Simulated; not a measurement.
Input for the program: R-CCSD(T)/aug-cc-pV(D+d)Z on SiH4 (SMILES [SiH4]) with ghost functions, monomers drawn apart or pushed together. Files ending in .json are basis or fitting sets from the Basis Set Exchange.

Input:
```yaml
crystal:
  periodic: [false, false, false]
  atoms:
    - {symbol: Si, position_ang: [-0.22715473, -0.01711905, 0.00445102]}
    - {symbol: H, position_ang: [-0.54673780, 1.34543988, 0.48454813]}
    - {symbol: H, position_ang: [-1.15566798, -0.98985786, 0.62142424]}
    - {symbol: H, position_ang: [1.16441058, -0.35825056, 0.37385341]}
    - {symbol: H, position_ang: [-0.37105497, -0.06596733, -1.46884053]}
basis:
  gaussian:
    orbitals: aug-cc-pV_D+d_Z.json
    ghost_atoms:
      - {symbol: P, position_ang: [0.12882423, 0.10433247, 3.68999571]}
      - {symbol: H, position_ang: [0.83521295, 0.96869039, 2.81519106]}
      - {symbol: H, position_ang: [0.42290542, -1.05069219, 2.92118430]}
      - {symbol: H, position_ang: [-1.11231150, 0.32350011, 3.03974374]}
magnetization: {spin_polarized: false}
correlation: {method: ccsd_t, electrons: outside_noble_gas}
scf: {lower_state_search: off}
```

Program output:

```
WARN dft: RAYON_NUM_THREADS=1 ignored (pool sized by the plan → 1); use --threads N
Functional definition: HF
these checks for a lower state are left out or cut short: stability, starts, cluster_reference, orbital_swaps, neighbouring_geometries, increment
integrals: 0.23 GiB planned
1109 factors; integrals over basis functions are off by at most 9.4e-4 eV
mean field: 0.25 GiB planned
mean field evaluation 1: about -7924.6949 eV, gradient 9.8e0 eV
mean field evaluation 2: about -7924.6942 eV, gradient 9.8e0 eV
mean field evaluation 4: about -7925.3327 eV, gradient 3.2e-1 eV
mean field evaluation 8: about -7925.3333 eV, gradient 1.5e-5 eV
mean field -7925.33330637 eV, -291.2506270252 hartree, gradient 7.6e-7 eV, S^2 0.000000; 0 other end points of the search recorded, 0 dependent functions left out
5 core orbitals not correlated
reference -7925.33330637 eV, -291.2506270252 hartree; 4, 4 occupied and 118, 118 virtual orbitals, 1109 factors
second order -3.31734411 eV of doubles, -0.00000000 eV of singles
coupled cluster: 0.67 GiB planned
cycle   1  -3.95760845 eV  change   -6.4e-1 eV  update   5.6e-2
cycle   2  -4.18235153 eV  change   -2.2e-1 eV  update   1.9e-2
cycle   3  -4.18633724 eV  change   -4.0e-3 eV  update   4.2e-3
cycle   4  -4.18519648 eV  change    1.1e-3 eV  update   1.4e-3
cycle   5  -4.18499047 eV  change    2.1e-4 eV  update   4.1e-4
cycle   6  -4.18494807 eV  change    4.2e-5 eV  update   9.7e-5
cycle   7  -4.18494818 eV  change   -1.2e-7 eV  update   2.8e-5
cycle   8  -4.18495378 eV  change   -5.6e-6 eV  update   7.4e-6
perturbative correction -0.07954601 eV, -0.0029232620 hartree
Total energy: -7929.59780616 eV, -291.4073445018 hartree
Checks for a lower state left out: stability, starts, cluster_reference, orbital_swaps, neighbouring_geometries, increment
```

The run converged.

Cost: around 7 core-seconds (rough).
